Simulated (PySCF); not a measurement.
Identify the unknown among the candidates.

All candidates are C3H9O2P.

| technique | computed result |
| --- | --- |
| Triplet | lowest triplet excitation (Tamm–Dancoff): 7.56 eV [TDA wB97X-D/def2-SVPD] |
| Dipole | 3.15 D [wB97X-D/def2-SVPD] |
| UV, strongest line | among the 8 lowest singlet transitions: S7 at 8.99 eV (138 nm, f = 0.059) [TDDFT wB97X-D/def2-SVPD] |
| 1H NMR | chemical shifts (computed TMS as zero) by class: 2.11 (1 H), 1.66 (1 H), 1.61 (1 H), 1.31 (3 H), 1.13 (3 H) ppm [GIAO PBE0/pcSseg-1] |
| Rotational structure | rotational constants A, B, C: 3.833, 2.256, 2.143 GHz [GFN2-xTB] |
| 13C NMR | chemical shifts (computed TMS as zero) by class: 31.6 (1 C), 17.2 (1 C), 9.3 (1 C) ppm [GIAO PBE0/pcSseg-1] |
| UV, first state | lowest singlet excitation: 7.68 eV (162 nm, f = 0.047) [TDDFT wB97X-D/def2-SVPD] |
| Polarisability | 66.0 au [wB97X-D/def2-SVPD] |

The electronic properties come from PySCF, for the isolated species, density fitting. Levels stand in brackets. Isolated species at its GFN2-xTB geometry (one conformer only). NMR classes are plain means over equivalent atoms (diastereotopic ones count apart unless rotation or inversion swaps them), as if these changed places fast.

Problem. Which candidate is it?
A. `CC[P@](C)(=O)O`
B. `COC[P@H](C)=O`
C. `CC[P@H](=O)CO`

Solution. A. It is `CC[P@](C)(=O)O`. Numbering: `[CH3:1][CH2:2][P@:3]([CH3:4])(=[O:5])[OH:6]`. 3 carbons fall into 3 classes; from least to most shielded: sp3 carbon bound to phosphorus [C2] (31.6 ppm), sp3 carbon bound to phosphorus [C4] (17.2 ppm), methyl carbon [C1] (9.3 ppm). Hydrogen classes from least to most shielded: 1 H on a hydroxyl oxygen, O6 (2.11 ppm), 1 H on an sp3 carbon bound to phosphorus, C2 (1.66 ppm), 1 H on an sp3 carbon bound to phosphorus, C2 (1.61 ppm), 3 H on an sp3 carbon bound to phosphorus, C4 (1.31 ppm), 3 H on a methyl carbon, C1 (1.13 ppm, a mean of values up to 0.6 ppm apart in this geometry). The optimised geometry has point group C1 and is an asymmetric top.

The others, at the same levels:
- `COC[P@H](C)=O` fails: its computed 13C shifts are 75.3 (1 C), 60.3 (1 C), 15.1 (1 C) ppm, 1H shifts are 7.74 (1 H), 4.14 (1 H), 3.75 (3 H), 3.18 (1 H), 1.17 (3 H) ppm and rotational constant A is 5.399 GHz (against 3.833 GHz).
- `CC[P@H](=O)CO` fails: its computed 13C shifts are 61.5 (1 C), 22.7 (1 C), 6.8 (1 C) ppm, 1H shifts are 6.98 (1 H), 4.19 (1 H), 3.81 (1 H), 2.28 (1 H), 1.95 (1 H), 1.75 (1 H), 0.93 (3 H) ppm and rotational constant A is 3.670 GHz (against 3.833 GHz).

Each candidate is one conformer, not necessarily the lowest. The conformers computed, where there is a choice (atom-mapped SMILES and torsion angles):
- `[CH3:1][CH2:2][P@:3]([CH3:4])(=[O:5])[OH:6]`: C1–C2–P3–C4 -55°, H–O6–P3–C2 120°
- `[CH3:1][O:2][CH2:3][P@H:4]([CH3:5])=[O:6]`: C1–O2–C3–P4 58°, O2–C3–P4–C5 167°
- `[CH3:1][CH2:2][P@H:3](=[O:4])[CH2:5][OH:6]`: C1–C2–P3–O4 -168°, C2–P3–C5–O6 72°, H–O6–C5–P3 49°

Run times: 6 timed runs behind this (inputs of 15 atoms) took 14 s to 1.7 min of wall time each (median 32 s), on one thread of Arm Neoverse V1 or Intel Xeon 6975P-C (where recorded). For example: PBE0/pcSseg-1 NMR shielding (3 runs), 14 to 49 s each; TDDFT wB97X-D/def2-SVPD, 34 s. The times give a sense of scale, and aren't a controlled comparison. Some hosts were shared with other jobs, which can slow a run.
